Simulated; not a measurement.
Input for the program: R-RI-MP2/aug-cc-pV(Q+d)Z on HCl (SMILES Cl) with ghost functions, monomers drawn apart or pushed together. Files ending in .json are basis or fitting sets from the Basis Set Exchange.

Input:
```yaml
crystal:
  periodic: [false, false, false]
  atoms:
    - {symbol: Cl, position_ang: [0.64702077, 0.01882725, 5.56939417]}
    - {symbol: H, position_ang: [0.27397097, 0.20415997, 4.35053457]}
basis:
  gaussian:
    orbitals: aug-cc-pV_Q+d_Z.json
    fitting: {mean_field: def2-universal-JKFIT, correlation: aug-cc-pVQZ-RIFIT.json}
    ghost_atoms:
      - {symbol: Cl, position_ang: [-0.16304302, 0.37938654, -0.10163354]}
      - {symbol: H, position_ang: [0.96354067, -0.22873307, -0.19614664]}
magnetization: {spin_polarized: false}
correlation: {method: mp2, electrons: outside_noble_gas}
scf: {lower_state_search: off}
```

The log:

```
WARN dft: RAYON_NUM_THREADS=1 ignored (pool sized by the plan → 1); use --threads N
Functional definition: HF
these checks for a lower state are left out or cut short: stability, starts, cluster_reference, orbital_swaps, neighbouring_geometries, increment
integrals: 0.19 GiB planned
292 factors; integrals over basis functions are off by at most 5.5e0 eV
mean field: 0.36 GiB planned
mean field evaluation 1: about -12519.8734 eV, gradient 1.0e1 eV
mean field evaluation 2: about -12520.2262 eV, gradient 4.3e0 eV
mean field evaluation 4: about -12520.2764 eV, gradient 3.6e-1 eV
mean field -12520.27746184 eV, -460.1117101738 hartree, gradient 9.7e-7 eV, S^2 0.000000; 0 other end points of the search recorded, 0 dependent functions left out
5 core orbitals not correlated
548 factors; their error is unknown
reference -12520.27746184 eV, -460.1117101738 hartree; 4, 4 occupied and 261, 261 virtual orbitals, 548 factors
second order -6.13108478 eV of doubles, -0.00000000 eV of singles
Total energy: -12526.40854662 eV, -460.3370233837 hartree
Checks for a lower state left out: stability, starts, cluster_reference, orbital_swaps, neighbouring_geometries, increment
```

The calculation finished and met its thresholds.

Cost: roughly 1.0 core-seconds.
